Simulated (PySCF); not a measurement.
# One shape, several levels: C4H6S (SMILES C=CCC=S)

Aim: a comparison of 6 runs (HF/STO-3G, HF/def2-SVP, B3LYP/6-31G*, CAM-B3LYP/cc-pVDZ, PBE0/def2-SVP) of C4H6S. Input form: a Python script.

The results are computed with PySCF 2.14.0.

## (1) The system as given

C4H6S has 11 atoms, charge 0, and is taken as a singlet. SMILES: `C=CCC=S`. The coordinates come from a GFN2-xTB relaxation. This is one conformer, not always the lowest.

Bond lengths: C1–C2 1.319 Å, C2–C3 1.504 Å, C3–C4 1.488 Å, C4–S5 1.613 Å, C1–H6 1.077 Å, C1–H7 1.078 Å, C2–H8 1.081 Å, C3–H9 1.092 Å, C3–H10 1.094 Å, C4–H11 1.087 Å. Some angles: C1–C2–C3 124.3°, C2–C3–C4 109.4°, C3–C4–S5 124.7°, C1–C2–H8 120.9°, C3–C2–H8 114.8°, C2–C1–H6 121.8°, C2–C1–H7 122.0°, C2–C3–H9 110.3°, C2–C3–H10 109.2°, C4–C3–H9 109.6°.

## (2) Energy and gradient at HF/STO-3G (run 1)

The input, run.py:

```python
# C=CCC=S
from pyscf import gto, scf

molecule = gto.Mole()
molecule.atom = '''
C   -1.079910   1.308080   0.707450
C   -0.617670   0.077370   0.601490
C    0.768840  -0.268940   0.132260
C    0.689140  -0.939720  -1.193370
S    1.193940  -2.441710  -1.494990
H   -2.081650   1.510660   1.045630
H   -0.473140   2.167680   0.472610
H   -1.242340  -0.772790   0.839310
H    1.256780  -0.931480   0.850260
H    1.354110   0.649730   0.029500
H    0.231910  -0.358880  -1.990140
'''
molecule.verbose = 4
molecule.basis = 'sto-3g'
molecule.max_memory = 1860
molecule.build()

mf = scf.RHF(molecule)
mf.conv_tol = 1e-10
mf.kernel()
if not mf.converged:
    mf = mf.newton().run(mf.mo_coeff, mf.mo_occ)

energy = mf.e_tot
print('Final energy', energy)
grad = mf.nuc_grad_method().kernel()
dip = mf.dip_moment()
pop, q = mf.mulliken_pop()
```

Command:

```sh
$ OMP_NUM_THREADS=1 python run.py
```

The program printed:

```text
PySCF version 2.14.0

[... 67 lines left out ...]
converged SCF energy = -546.188859427943
Final energy -546.188859427943
[... 11 lines left out ...]
Dipole moment(X, Y, Z, Debye): -0.29568,  1.01134,  0.32922
[... 47 lines left out ...]
charge of   10H =      0.05812
```

It took 2.5 s on 1 thread of Intel Xeon 6975P-C (Granite Rapids), shared host; peak memory 0.12 GiB.

## (3) Energy and gradient at HF/def2-SVP (run 2)

The input, job.py:

```python
# C=CCC=S
from pyscf import gto, scf

system = gto.M(
    atom='''
C       -1.079910       1.308080       0.707450
C       -0.617670       0.077370       0.601490
C        0.768840      -0.268940       0.132260
C        0.689140      -0.939720      -1.193370
S        1.193940      -2.441710      -1.494990
H       -2.081650       1.510660       1.045630
H       -0.473140       2.167680       0.472610
H       -1.242340      -0.772790       0.839310
H        1.256780      -0.931480       0.850260
H        1.354110       0.649730       0.029500
H        0.231910      -0.358880      -1.990140
''',
    basis='def2-svp',
    verbose=4,
    max_memory=1860,
)

myscf = scf.RHF(system)
myscf.conv_tol = 1e-10
myscf.kernel()
if not myscf.converged:
    myscf = myscf.newton().run(myscf.mo_coeff, myscf.mo_occ)

energy = myscf.e_tot
print('E(%s) = %.9f' % ('HF', energy))
grad = myscf.nuc_grad_method().kernel()
myscf.analyze()
```

Command:

```sh
$ OMP_NUM_THREADS=1 python job.py
```

The program printed:

```text
PySCF version 2.14.0

[... 90 lines left out ...]
DFT Exchange-Correlation Energy =      -47.864747299110036
[... 14 lines left out ...]
MO #13  energy= -0.787128165465704 occ= 2
[... 12 lines left out ...]
MO #26  energy= 0.188196869651221  occ= 0
[... 12 lines left out ...]
MO #39  energy= 0.613226501963067  occ= 0
[... 12 lines left out ...]
MO #52  energy= 0.90278741196869   occ= 0
[... 12 lines left out ...]
MO #65  energy= 1.33727854513846   occ= 0
[... 12 lines left out ...]
MO #78  energy= 2.07868363681223   occ= 0
[... 12 lines left out ...]
MO #91  energy= 2.60454604023191   occ= 0
[... 12 lines left out ...]
MO #104 energy= 3.69227006445699   occ= 0
[... 118 lines left out ...]
Dipole moment(X, Y, Z, Debye): -0.76798,  2.33938,  0.80451
```

Wall time 7.5 s (1 thread of Intel Xeon 6975P-C (Granite Rapids), shared host); peak memory 0.23 GiB.

## (4) Energy and forces at B3LYP/6-31G(d) (spherical functions) (run 3)

The input, job.py:

```python
# C=CCC=S
import pyscf.grad
from pyscf import gto, dft

mol = gto.Mole()
mol.atom = [
    ('C', (-1.079910, 1.308080, 0.707450)),
    ('C', (-0.617670, 0.077370, 0.601490)),
    ('C', (0.768840, -0.268940, 0.132260)),
    ('C', (0.689140, -0.939720, -1.193370)),
    ('S', (1.193940, -2.441710, -1.494990)),
    ('H', (-2.081650, 1.510660, 1.045630)),
    ('H', (-0.473140, 2.167680, 0.472610)),
    ('H', (-1.242340, -0.772790, 0.839310)),
    ('H', (1.256780, -0.931480, 0.850260)),
    ('H', (1.354110, 0.649730, 0.029500)),
    ('H', (0.231910, -0.358880, -1.990140)),
]
mol.charge = 0
mol.basis = '6-31g*'
mol.max_memory = 1860
mol.verbose = 4
mol.build()

mf = dft.RKS(mol)
mf.xc = 'b3lyp'
mf.conv_tol = 1e-10
mf.grids.level = 5
mf.kernel()
if not mf.converged:
    mf = mf.newton().run(mf.mo_coeff, mf.mo_occ)

etot = mf.e_tot
print('Final energy', etot)
grad = mf.Gradients().kernel()
mf.analyze()
```

Command:

```sh
$ OMP_NUM_THREADS=1 python job.py
```

The program printed:

```text
PySCF version 2.14.0

[... 99 lines left out ...]
Two-electron Energy =                  393.451457685585069
[... 12 lines left out ...]
MO #9   energy= -5.87807051890374  occ= 2
[... 10 lines left out ...]
MO #20  energy= -0.359181160958483 occ= 2
[... 10 lines left out ...]
MO #31  energy= 0.182697696010883  occ= 0
[... 10 lines left out ...]
MO #42  energy= 0.531898284929595  occ= 0
[... 10 lines left out ...]
MO #53  energy= 0.829031207926492  occ= 0
[... 10 lines left out ...]
MO #64  energy= 1.25685123403766   occ= 0
[... 10 lines left out ...]
MO #75  energy= 1.99835514839778   occ= 0
[... 10 lines left out ...]
MO #86  energy= 2.87616183702385   occ= 0
[... 100 lines left out ...]
Dipole moment(X, Y, Z, Debye): -0.79317,  2.29167,  0.91620
```

It took 25 s on 1 thread of Intel Xeon 6975P-C (Granite Rapids), shared host; peak memory 0.87 GiB.

Runs 4 to 5 aren't shown in full; the table further down has their settings and results.

## (5) Energy and forces at PBE0/def2-SVP (run 6)

The input, start.xyz:

```xyz
11

C     -1.079910     1.308080     0.707450
C     -0.617670     0.077370     0.601490
C      0.768840    -0.268940     0.132260
C      0.689140    -0.939720    -1.193370
S      1.193940    -2.441710    -1.494990
H     -2.081650     1.510660     1.045630
H     -0.473140     2.167680     0.472610
H     -1.242340    -0.772790     0.839310
H      1.256780    -0.931480     0.850260
H      1.354110     0.649730     0.029500
H      0.231910    -0.358880    -1.990140
```

The input, input.py:

```python
from pyscf import gto, dft

mol = gto.Mole()
mol.atom = 'start.xyz'
mol.verbose = 3
mol.max_memory = 1860
mol.basis = 'def2-svp'
mol.spin = 0
mol.build()

myscf = dft.RKS(mol)
myscf.xc = 'pbe0'
myscf.grids.level = 5
myscf.conv_tol = 1e-10
myscf.kernel()
if not myscf.converged:
    myscf = myscf.newton().run(myscf.mo_coeff, myscf.mo_occ)

e_final = myscf.e_tot
print('E = %.10f Eh' % e_final)
grad = myscf.nuc_grad_method().kernel()
myscf.analyze()
```

Command:

```sh
$ OMP_NUM_THREADS=1 python input.py
```

The program printed:

```text
converged SCF energy = -553.603434844527
[... 22 lines left out ...]
MO #13  energy= -0.597721356129802 occ= 2
[... 12 lines left out ...]
MO #26  energy= 0.0814973383392248 occ= 0
[... 12 lines left out ...]
MO #39  energy= 0.444809350855162  occ= 0
[... 12 lines left out ...]
MO #52  energy= 0.680978778319829  occ= 0
[... 12 lines left out ...]
MO #65  energy= 1.10299032968263   occ= 0
[... 12 lines left out ...]
MO #78  energy= 1.8056642520906    occ= 0
[... 12 lines left out ...]
MO #91  energy= 2.30054240820018   occ= 0
[... 12 lines left out ...]
MO #104 energy= 3.34214499318283   occ= 0
[... 12 lines left out ...]
Dipole moment(X, Y, Z, Debye): -0.65912,  2.02448,  0.77034
```

Run time: 30 s. Hardware: 1 thread of Intel Xeon 6975P-C (Granite Rapids), shared host; peak memory 1.1 GiB.

## (6) All runs side by side

```tsv
run	level	integration grid	Cartesian functions	energy (Eh)	dipole moment (D)	HOMO energy (eV)	LUMO energy (eV)	wall time
1	HF/STO-3G	–	no	-546.188859	1.10	-6.31	5.79	2.5 s
2	HF/def2-SVP	–	no	-552.204987	2.59	-9.20	1.77	7.5 s
3	B3LYP/6-31G* (spherical functions)	5	no	-554.170485	2.59	-6.07	-2.20	25 s
4	B3LYP/6-31G* (Cartesian functions)	5	yes	-554.176425	2.59	-6.08	-2.20	33 s
5	CAM-B3LYP/cc-pVDZ	5	no	-554.092272	2.28	-7.65	-0.85	58 s
6	PBE0/def2-SVP	5	no	-553.603435	2.26	-6.33	-2.09	30 s
```

## (7) Outcome

| quantity | value |
| --- | --- |
| run 6: total energy | -553.60343 Eh |
| run 6: dipole moment | 2.26 D |
| run 6: HOMO energy | -6.33 eV |
| run 6: LUMO energy | -2.09 eV |
| run 6: HOMO–LUMO gap | 4.24 eV |
| run 6: largest force on an atom | 0.789 eV/Å |

The dipole moment (its size) runs from 1.10 D (HF/STO-3G) to 2.59 D (B3LYP/6-31G*). The two ends differ in method and basis. The HOMO–LUMO gap runs from 3.87 eV (B3LYP/6-31G*) to 12.11 eV (HF/STO-3G). Totals of different functionals can't be ranked against each other. In run 1 the basis is minimal, so the values are rough. All runs together took 2.6 min, the longest 58 s.
